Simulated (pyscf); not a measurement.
Single points on ωB97X-D3(BJ)/def2-SVP structures (PySCF, gas phase).

Q: Cl• (SMILES [Cl]) + H₃Si–CH(Cl)–Cl (SMILES [SiH3]C(Cl)Cl) -> Cl–CH(Cl)–Cl (SMILES ClC(Cl)Cl) + SiH₃• (SMILES [SiH3])
Surface: doublet. Broken: C–Si. Formed: C–Cl. Give ΔE‡ and ΔE from ωB97M-D3(BJ)/def2-TZVP, relative to the separated reactants.

A: ΔE‡ = 159.8 kJ/mol, ΔE = +29.9 kJ/mol. Zero-point energy shifts the barrier by -5.1 kJ/mol. It is a substitution at C, with an imaginary mode of 790i cm⁻¹. On the reactant side the descent ends in what is likely a three-electron adduct, which functionals tend to overbind, 21.9 kJ/mol under the separated species and 181.9 kJ/mol under the saddle at ωB97X-D3(BJ)/def2-TZVP. Abstraction by the radical was not located in this set and often lies lower. H₃Si–CH(Cl)–Cl lies 358.8 kJ/mol over its isomer H₃C–SiH(Cl)–Cl (electronic energy, ωB97M-D3(BJ)/def2-TZVP). This is the saddle that the search found; another between the same sides may lie lower. The angle at the attacked C is 163°. Left out: the spin-orbit lowering of Cl.
